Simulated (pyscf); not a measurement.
H₃C–Zn–CH₃ + hydrogen chloride (HCl) → methane (CH₄) + H₃C–Zn–Cl (four-centre exchange; singlet surface; C–Zn, Cl–H broken, C–H, Cl–Zn formed). PySCF, gas phase, ωB97X-D3(BJ)/def2-SVP geometries. Energies in kcal/mol from the separated reactants.

| level | barrier | reaction energy |
|---|---|---|
| ωB97X-D3(BJ)/def2-TZVP | 33.3 | -42.2 |
| PBE/def2-TZVP | 29.4 | -39.0 |
| r²SCAN/def2-TZVP | 29.0 | -41.4 |
| B3LYP-D3(BJ)/def2-TZVP | (withheld) | -41.4 |
| M06-2X/def2-TZVP | (withheld) | (withheld) |
| HF/def2-TZVP | 50.0 | -48.8 |

**Question.** Some entries are withheld; supply them.

**Answer.** 
- B3LYP-D3(BJ)/def2-TZVP, barrier: 33.7
- M06-2X/def2-TZVP, barrier: 29.9
- M06-2X/def2-TZVP, reaction energy: -43.5

The functionals in the table span 4.7 kcal/mol in this barrier, from r²SCAN to B3LYP-D3(BJ). This is the saddle that the search found; another between the same sides may lie lower. Elements up to Kr have no core potential and no relativistic terms here.
